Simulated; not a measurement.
Input file for the program: R-BLYP/def2-TZVPP on CH5N (SMILES CN), a point of a torsion scan.

Input:
```yaml
crystal:
  periodic: [false, false, false]
  atoms:
    - {symbol: C, position_ang: [-0.57398291, 0.05794077, -0.03052170]}
    - {symbol: N, position_ang: [0.87265659, -0.06942933, -0.06544606]}
    - {symbol: H, position_ang: [-1.10501926, -0.61422241, -0.71947906]}
    - {symbol: H, position_ang: [-0.84822662, 1.08582687, -0.25784594]}
    - {symbol: H, position_ang: [-0.91259910, -0.17164966, 0.98134962]}
    - {symbol: H, position_ang: [1.25077862, 0.36042096, -0.90194948]}
    - {symbol: H, position_ang: [1.14750125, -1.04474064, -0.05279478]}
basis:
  gaussian:
    orbitals: def2-TZVPP
hamiltonian:
  xc: {name: BLYP}
scf: {lower_state_search: off}
```

It printed:

```
WARN dft: RAYON_NUM_THREADS=1 ignored (pool sized by the plan → 1); use --threads N
Functional definition: BLYP
these checks for a lower state are left out or cut short: stability, starts, cluster_reference, orbital_swaps, neighbouring_geometries, increment
integrals: 0.03 GiB planned
630 factors; their error is unknown
mean field: 0.32 GiB planned
mean field evaluation 1: about -2596.8152 eV, gradient 7.4e1 eV
mean field evaluation 2: about -2567.3650 eV, gradient 1.3e2 eV
mean field evaluation 4: about -2607.9967 eV, gradient 1.1e1 eV
mean field evaluation 8: about -2608.2180 eV, gradient 1.7e-1 eV
mean field evaluation 16: about -2608.2016 eV, gradient 5.7e-5 eV
mean field -2608.20163973 eV, -95.8496423575 hartree, gradient 4.0e-6 eV, S^2 0.000000; 0 other end points of the search recorded, 0 dependent functions left out
reference -2608.20191470 eV, -95.8496524625 hartree; 9, 9 occupied and 123, 123 virtual orbitals, 630 factors
Total energy: -2608.20191470 eV, -95.8496524625 hartree
Checks for a lower state left out: stability, starts, cluster_reference, orbital_swaps, neighbouring_geometries, increment
```

The calculation finished and met its thresholds.

Cost: roughly 2.1 core-seconds.
